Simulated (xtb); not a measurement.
**One shape, several levels: singlet C2H2F2N+**

Wanted: a comparison of 3 runs (GFN2-xTB, GFN0-xTB, GFN1-xTB) of singlet C2H2F2N+. 

The calculation is run with xtb 6.7.1.

8 further runs of the same task are left out: 8 set aside as unsound or not needed.

## (1) The structure to begin with

C2H2F2N+: 7 atoms, total charge +1, spin state singlet. As SMILES of the parent species, `[H]/N=[C]/C(F)F`. The coordinates come from a GFN2-xTB relaxation. This is one conformer, not always the lowest. That shape belongs to the parent species and isn't relaxed for this state.

Bond lengths: N1–C2 1.228 Å, C2–C3 1.478 Å, C3–F4 1.354 Å, C3–F5 1.362 Å, N1–H6 1.012 Å, C3–H7 1.106 Å. Angles: N1–C2–C3 127.9°, C2–C3–F4 111.2°, C2–C3–F5 114.4°, F4–C3–F5 105.8°, C2–N1–H6 122.4°, C2–C3–H7 109.6°, F4–C3–H7 107.6°, F5–C3–H7 108.0°.

## (2) Energy and forces at GFN2-xTB (run 1)

The input, mol.coord:

```
$coord
     -1.360621706992      2.384248554179      1.306953485052  n
     -0.643602923525      0.178276762597      1.218646583249  c
      0.664559986247     -1.115713201240     -0.882332024849  c
      2.208163873886     -2.962523645576     -0.011565123883  f
      2.151755549066      0.420766418909     -2.314253098523  f
     -2.276269603418      3.103818467914      2.823439802803  h
     -0.743985175265     -2.008854459522     -2.140889623850  h
$end
```

The run is started by

```
$ xtb --grad -c 1 --json --gfn 2 -- mol.coord > run.log 2> xtb.err
```

The log of the run:

```text
* xtb version 6.7.1
[...]
          :  # basis functions                  22          :
[...]
          :  # electrons                        28          :
[...]
          :  Hamiltonian                  GFN2-xTB          :
[...]
          :  net charge                          1          :
          :  unpaired electrons                  0          :
[...]
   *** convergence criteria satisfied after 12 iterations ***
[...]
         ::                     SUMMARY                     ::
         :::::::::::::::::::::::::::::::::::::::::::::::::::::
         :: total energy             -17.067843678738 Eh    ::
         :: gradient norm              0.205122538404 Eh/a0 ::
         :: HOMO-LUMO gap              1.555615584869 eV    ::
         ::.................................................::
         :: SCC energy               -17.195141169738 Eh    ::
         :: -> isotropic ES            0.170270953143 Eh    ::
         :: -> anisotropic ES         -0.006777396050 Eh    ::
         :: -> anisotropic XC          0.001179167513 Eh    ::
         :: -> dispersion             -0.002233738529 Eh    ::
         :: repulsion energy           0.127297491000 Eh    ::
         :: add. restraining           0.000000000000 Eh    ::
         :: total charge               1.000000000000 e     ::
         :::::::::::::::::::::::::::::::::::::::::::::::::::::
[...]
        14        2.0000           -0.7168651             -19.5069 (HOMO)
        15                         -0.6596973             -17.9513 (LUMO)
[...]
     #   Z          covCN         q      C6AA      α(0)
     1   7 n        1.774     0.091    20.276     6.668
     2   6 c        1.892     0.207    26.228     8.271
     3   6 c        3.471     0.323    17.419     6.260
     4   9 f        0.788    -0.111    10.359     3.802
     5   9 f        0.786    -0.084    10.101     3.754
     6   1 h        0.860     0.357     0.566     1.178
     7   1 h        0.922     0.216     1.021     1.580
[...]
molecular dipole:
                 x           y           z       tot (Debye)
 q only:       -1.442       0.863       0.827
   full:       -1.705       0.800       1.068       5.504
molecular quadrupole (traceless):
[...]
          | TOTAL ENERGY              -17.067843678738 Eh   |
          | GRADIENT NORM               0.205122538404 Eh/α |
          | HOMO-LUMO GAP               1.555615584869 eV   |
           -------------------------------------------------
[...]
```

Standard error:

```text
normal termination of xtb
```

Wall time 0.039 s (1 thread of Intel Xeon Platinum 8488C (Sapphire Rapids), shared host).

## (3) Energy and gradient at GFN0-xTB (run 2)

The input, coord:

```
$coord
     -1.360621706992      2.384248554179      1.306953485052  n
     -0.643602923525      0.178276762597      1.218646583249  c
      0.664559986247     -1.115713201240     -0.882332024849  c
      2.208163873886     -2.962523645576     -0.011565123883  f
      2.151755549066      0.420766418909     -2.314253098523  f
     -2.276269603418      3.103818467914      2.823439802803  h
     -0.743985175265     -2.008854459522     -2.140889623850  h
$end
```

The run is started by

```
$ xtb coord --grad --json -c 1 --gfn0 | tee out.txt
```

The log of the run:

```text
* xtb version 6.7.1
[...]
[WARNING] Please study the warnings concerning your input carefully
-1- prog_main_parseArguments: The use of '--gfn0' is discouraged, please use '--gfn 0' next time
########################################################################
[...]
          :  # basis functions                  24          :
[...]
          :  # electrons                        28          :
[...]
 Zeroth order Hamiltonian       ...        0 min,  0.000 sec ( 13.117%)
[...]
         ::                     SUMMARY                     ::
         :::::::::::::::::::::::::::::::::::::::::::::::::::::
         :: total energy             -14.144742514634 Eh    ::
         :: gradient norm              0.165333523814 Eh/a0 ::
         :: HOMO-LUMO gap              2.359971490601 eV    ::
         ::.................................................::
         :: H0 energy                -15.624349497095 Eh    ::
         :: repulsion energy           0.134108117990 Eh    ::
         :: electrostat energy         1.383316664898 Eh    ::
         :: -> Gsolv                   0.000000000000 Eh    ::
         ::    -> Gsasa                0.000000000000 Eh    ::
         ::    -> Gshift               0.000000000000 Eh    ::
         :: dispersion energy         -0.001096046841 Eh    ::
         :: short-range corr.         -0.036721753586 Eh    ::
         :: add. restraining           0.000000000000 Eh    ::
         :: total charge               1.000000000000 e     ::
         :::::::::::::::::::::::::::::::::::::::::::::::::::::
[...]
        14        2.0000           -0.4295212             -11.6879 (HOMO)
        15                         -0.3427938              -9.3279 (LUMO)
[...]
     #   Z          covCN         q      C6AA      α(0)
     1   7 n        1.774    -0.524    34.891     8.779
     2   6 c        1.892     0.376    23.339     7.794
     3   6 c        3.471     0.658    14.820     5.805
     4   9 f        0.788    -0.136    10.641     3.758
     5   9 f        0.786    -0.122    10.510     3.734
     6   1 h        0.860     0.578     0.257     0.795
     7   1 h        0.922     0.170     1.264     1.758
[...]
          | TOTAL ENERGY              -14.144742514634 Eh   |
          | GRADIENT NORM               0.165333523814 Eh/α |
          | HOMO-LUMO GAP               2.359971490601 eV   |
           -------------------------------------------------
[...]
```

Standard error:

```text
normal termination of xtb
```

Wall time 0.039 s (1 thread of Intel Xeon Platinum 8488C (Sapphire Rapids), shared host).

## (4) Energy and gradient at GFN1-xTB (run 3)

coord is that of step 3.

The run is started by

```
$ xtb coord --gfn 1 --chrg 1 -u 0 --json --grad > run.log
```

The log of the run:

```text
* xtb version 6.7.1
[...]
          :  # basis functions                  24          :
[...]
          :  # electrons                        28          :
[...]
          :  Hamiltonian                  GFN1-xTB          :
[...]
          :  net charge                          1          :
          :  unpaired electrons                  0          :
[...]
   *** convergence criteria satisfied after 11 iterations ***
[...]
         ::                     SUMMARY                     ::
         :::::::::::::::::::::::::::::::::::::::::::::::::::::
         :: total energy             -18.159718821822 Eh    ::
         :: gradient norm              0.196275292232 Eh/a0 ::
         :: HOMO-LUMO gap              2.069154611598 eV    ::
         ::.................................................::
         :: SCC energy               -18.278298199734 Eh    ::
         :: -> electrostatic           0.195961543731 Eh    ::
         :: repulsion energy           0.120081919251 Eh    ::
         :: dispersion energy         -0.001502541340 Eh    ::
         :: halogen bond corr.         0.000000000000 Eh    ::
         :: add. restraining           0.000000000000 Eh    ::
         :: total charge               1.000000000000 e     ::
         :::::::::::::::::::::::::::::::::::::::::::::::::::::
[...]
        14        2.0000           -0.7530825             -20.4924 (HOMO)
        15                         -0.6770425             -18.4233 (LUMO)
[...]
     #   Z sym  total        # sym  WBO       # sym  WBO       # sym  WBO
 ---------------------------------------------------------------------------
     1   7 n    3.555 --     2 c    2.595     6 h    0.801
     2   6 c    3.748 --     1 n    2.595     3 c    0.969
     3   6 c    3.828 --     4 f    0.975     2 c    0.969     5 f    0.962
                             7 h    0.877
     4   9 f    1.113 --     3 c    0.975
     5   9 f    1.166 --     3 c    0.962
     6   1 h    0.860 --     1 n    0.801
     7   1 h    0.993 --     3 c    0.877
 ---------------------------------------------------------------------------
[...]
          | TOTAL ENERGY              -18.159718821822 Eh   |
          | GRADIENT NORM               0.196275292232 Eh/α |
          | HOMO-LUMO GAP               2.069154611598 eV   |
           -------------------------------------------------
[...]
```

Standard error:

```text
normal termination of xtb
```

Run time: 0.035 s. Hardware: 1 thread of Intel Xeon Platinum 8488C (Sapphire Rapids), shared host.

## (5) All runs side by side

```
run     level  energy (Eh)  HOMO energy (eV)  LUMO energy (eV)  HOMO–LUMO gap (eV)  wall time
  1  GFN2-xTB   -17.067844            -19.51            -17.95                1.56    0.039 s
  2  GFN0-xTB   -14.144743            -11.69             -9.33                2.36    0.039 s
  3  GFN1-xTB   -18.159719            -20.49            -18.42                2.07    0.035 s
```

## (6) What came out

| quantity | value |
| --- | --- |
| run 3: total energy | -18.15972 Eh |
| run 3: HOMO energy | -20.49 eV |
| run 3: LUMO energy | -18.42 eV |
| run 3: HOMO–LUMO gap | 2.07 eV |
| run 3: dispersion energy | -3.94 kJ/mol |
| run 3: largest force on an atom | 6.803 eV/Å |

What this shows: The HOMO–LUMO gap runs from 1.56 eV (GFN2-xTB) to 2.36 eV (GFN0-xTB). Force-field and semi-empirical energies have zeros of their own, so their totals don't compare. All runs together took 0.11 s, the longest 0.039 s.
